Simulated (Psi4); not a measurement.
**C2H4Si (Si(CCH)H3) at B2PLYP/def2-SVPD (density fitting for correlation)**

What is the energy change on altering one bond length of C2H4Si (Si(CCH)H3) at B2PLYP/def2-SVPD (density fitting for correlation)? 

The results are computed with Psi4 1.11.

4 further runs of the same task are left out: 4 that didn't finish.

### Step 1. Starting point

C2H4Si has 7 atoms, charge 0, and is taken as a singlet. SMILES: `[H][Si]([H])([H])C#C`. The shape is that of a GFN2-xTB optimisation.

Bond lengths: Si1–C2 1.848 Å, C2–C3 1.202 Å, C3–H4 1.052 Å, Si1–H5 1.465 Å, Si1–H6 1.464 Å, Si1–H7 1.465 Å. Angles: Si1–C2–C3 179.3°, C2–Si1–H5 108.0°, C2–Si1–H6 108.2°, C2–Si1–H7 108.1°, C2–C3–H4 179.9°, H5–Si1–H6 110.8°, H5–Si1–H7 110.8°, H6–Si1–H7 110.8°.

### Step 2. A single-point energy at B2PLYP/def2-SVPD (density fitting for correlation)

The input, job.py:

```python
import psi4

psi4.set_memory(1600000000)
psi4.set_num_threads(1)
psi4.set_output_file('psi4.out', False)

mol = psi4.geometry("""
0 1
Si    -0.00247554     0.00582036    -2.06178569
C     -0.01691305     0.00257003     1.43105180
C      0.00000000    -0.00899510     3.70267268
H      0.01181079    -0.01757445     5.69145824
H      2.63395696     0.01436192    -2.90571848
H     -1.32050282     2.27993567    -2.92760151
H     -1.30585744    -2.27613732    -2.93009595
units au
symmetry c1
no_reorient
no_com
""")

options = {'puream': True, 'e_convergence': 1e-09, 'd_convergence': 1e-08, 'scf_type': 'pk', 'dft_radial_points': 99, 'dft_spherical_points': 590, 'num_frozen_docc': 7}
psi4.set_options(options)

energy_value = psi4.energy('b2plyp/def2-SVPD')
print('E =', round(energy_value, 9))
for k, v in sorted(psi4.core.scalar_variables().items()):
    print(f'{k:45s} {v:18.10f}')
```

The run is started by

```sh
$ python job.py
```

psi4.out:

```text
[...]
  Running in c1 symmetry.
[...]
  Nuclear repulsion =   82.929912510301094
[...]
  Multiplicity = 1
[...]
  Nalpha       = 15
  Nbeta        = 15
[...]
    Number of basis functions: 96
[...]
   @RKS iter   1:  -367.45638398534487   -6.72338e-01   4.11935e-03 ADIIS/DIIS
[...]
   @RKS iter   9:  -367.55476189464389   -4.78053e-11   9.48934e-09 DIIS
[...]
    Orbital Energies [Eh]
    ---------------------
    Doubly Occupied:
       1A    -67.240040     2A    -10.636428     3A    -10.618016
       4A     -5.649558     5A     -3.907589     6A     -3.906683
       7A     -3.906681     8A     -0.859260     9A     -0.665988
      10A     -0.608828    11A     -0.466831    12A     -0.426293
      13A     -0.426263    14A     -0.340830    15A     -0.340784
[...]
  @RKS Final Energy:  -367.55476189464389
   => Energetics <=
    Nuclear Repulsion Energy =             82.9299125103010937
    One-Electron Energy =                -669.6158030133608463
    Two-Electron Energy =                 234.9743407339825296
    DFT Exchange-Correlation Energy =     -15.8432121255666001
    Empirical Dispersion Energy =           0.0000000000000000
    VV10 Nonlocal Energy =                  0.0000000000000000
    Total Energy =                       -367.5547618946438320
[...]
 Multipole Moments:
 ------------------------------------------------------------------------------------
     Multipole            Electronic (a.u.)      Nuclear  (a.u.)        Total (a.u.)
 ------------------------------------------------------------------------------------
 L = 1.  Multiply by 2.5417464519 to convert [e a0] to [Debye]
 Dipole X            :          0.1211834           -0.1167284            0.0044550
 Dipole Y            :         -0.0451490            0.0435204           -0.0016286
 Dipole Z            :          1.1930545           -1.1346105            0.0584440
 Magnitude           :                                                    0.0586362
[...]
```

Standard output:

```text
E = -367.679154765
B2PLYP DOUBLE-HYBRID CORRECTION ENERGY             -0.1243928704
B2PLYP TOTAL ENERGY                              -367.6791547650
CURRENT ENERGY                                   -367.6791547650
CURRENT REFERENCE ENERGY                         -367.5547618946
DD SOLVATION ENERGY                                 0.0000000000
DFT FUNCTIONAL TOTAL ENERGY                      -367.5547618946
DFT TOTAL ENERGY                                 -367.6791547650
DFT VV10 ENERGY                                     0.0000000000
DFT XC ENERGY                                     -15.8432121256
DOUBLE-HYBRID CORRECTION ENERGY                    -0.1243928704
GRID ELECTRONS ALPHA                               15.0000000302
GRID ELECTRONS BETA                                15.0000000302
GRID ELECTRONS TOTAL                               30.0000000605
NUCLEAR REPULSION ENERGY                           82.9299125103
ONE-ELECTRON ENERGY                              -669.6158030134
PCM POLARIZATION ENERGY                             0.0000000000
PE ENERGY                                           0.0000000000
SCF ITERATION ENERGY                             -367.5547618946
SCF ITERATIONS                                      9.0000000000
SCF TOTAL ENERGY                                 -367.5547618946
TWO-ELECTRON ENERGY                               234.9743407340
XC GRID RADIAL POINTS                              99.0000000000
XC GRID SPHERICAL POINTS                          590.0000000000
XC GRID TOTAL POINTS                           392720.0000000000
```

Wall time 9.9 s (1 thread of Intel Xeon 6975P-C (Granite Rapids), shared host); peak memory 0.87 GiB.

### Step 3. The distorted shape, same level

The input, c2h4si.xyz:

```xyz
7
C2H4Si
Si    -0.419808     0.001724    -0.957087
C     -0.427448     0.000004     0.891243
C     -0.418498    -0.006116     2.093333
H     -0.412248    -0.010656     3.145753
H      1.393830     0.007600    -1.537640
H     -1.117278     1.205134    -1.415257
H     -1.109528    -1.205836    -1.416577
```

The input, c2h4si_ase.py:

```python
import numpy as np
from ase.calculators.psi4 import Psi4
from ase.io import read

atoms = read('c2h4si.xyz')
calc = Psi4(atoms=atoms, method='b2plyp', basis='def2-SVPD', memory='1600MB', num_threads=1, charge=0, multiplicity=1, label='psi4-calc')
calc.psi4.set_options({'puream': True, 'e_convergence': 1e-09, 'd_convergence': 1e-08, 'scf_type': 'pk', 'dft_radial_points': 99, 'dft_spherical_points': 590, 'num_frozen_docc': 7})
atoms.calc = calc

print(f'energy: {atoms.get_potential_energy():.6f} eV')
```

The run is started by

```sh
$ python c2h4si_ase.py
```

psi4-calc.dat:

```text
[...]
  Running in c1 symmetry.
[...]
  Nuclear repulsion =   81.502679379850335
[...]
  Multiplicity = 1
[...]
  Nalpha       = 15
  Nbeta        = 15
[...]
    Number of basis functions: 96
[...]
   @RKS iter   1:  -367.41274248968773   -7.42528e-01   4.21983e-03 ADIIS/DIIS
[...]
   @RKS iter  11:  -367.51889516423881   -7.73070e-12   2.87468e-09 DIIS
[...]
    Orbital Energies [Eh]
    ---------------------
    Doubly Occupied:
       1A    -67.268389     2A    -10.642411     3A    -10.624243
       4A     -5.672200     5A     -3.930314     6A     -3.929760
       7A     -3.929319     8A     -0.864432     9A     -0.664567
      10A     -0.608964    11A     -0.469334    12A     -0.433642
      13A     -0.384623    14A     -0.346055    15A     -0.335549
[...]
  @RKS Final Energy:  -367.51889516423881
   => Energetics <=
    Nuclear Repulsion Energy =             81.5026793798503348
    One-Electron Energy =                -666.5125095974505030
    Two-Electron Energy =                 233.2909213518954630
    DFT Exchange-Correlation Energy =     -15.7999862985340815
    Empirical Dispersion Energy =           0.0000000000000000
    VV10 Nonlocal Energy =                  0.0000000000000000
    Total Energy =                       -367.5188951642388133
[...]
 Multipole Moments:
 ------------------------------------------------------------------------------------
     Multipole            Electronic (a.u.)      Nuclear  (a.u.)        Total (a.u.)
 ------------------------------------------------------------------------------------
 L = 1.  Multiply by 2.5417464519 to convert [e a0] to [Debye]
 Dipole X            :         -0.6145330            0.3825291           -0.2320040
 Dipole Y            :         -0.0010477           -0.0015393           -0.0025870
 Dipole Z            :          1.8855450           -1.6936851            0.1918600
 Magnitude           :                                                    0.3010694
[...]
```

Standard output:

```text
energy: -10004.120639 eV
```

It took 11 s on 1 thread of Intel Xeon 6975P-C (Granite Rapids), shared host; peak memory 0.88 GiB.

### Step 4. What came out

At B2PLYP/def2-SVPD (density fitting for correlation), 7 core orbitals frozen:

| quantity | value |
| --- | --- |
| first shape: total energy | -367.67915 Eh |
| first shape: HOMO energy (SCF part's orbitals) | -9.27 eV |
| first shape: LUMO energy (SCF part's orbitals) | 1.20 eV |
| first shape: HOMO–LUMO gap (SCF part's orbitals) | 10.47 eV |
| distorted shape: total energy | -367.64466 Eh |
| distorted shape: HOMO energy (SCF part's orbitals) | -9.13 eV |
| distorted shape: LUMO energy (SCF part's orbitals) | 0.36 eV |
| distorted shape: HOMO–LUMO gap (SCF part's orbitals) | 9.50 eV |
| energy change with the Si1–H5 bond stretched from 1.465 to 1.904 Å | 0.939 eV |

What this shows: With the Si1–H5 bond stretched from 1.465 to 1.904 Å the energy rises by 0.94 eV (90.6 kJ/mol). The first shape isn't relaxed at this level, so the change isn't measured from a minimum.
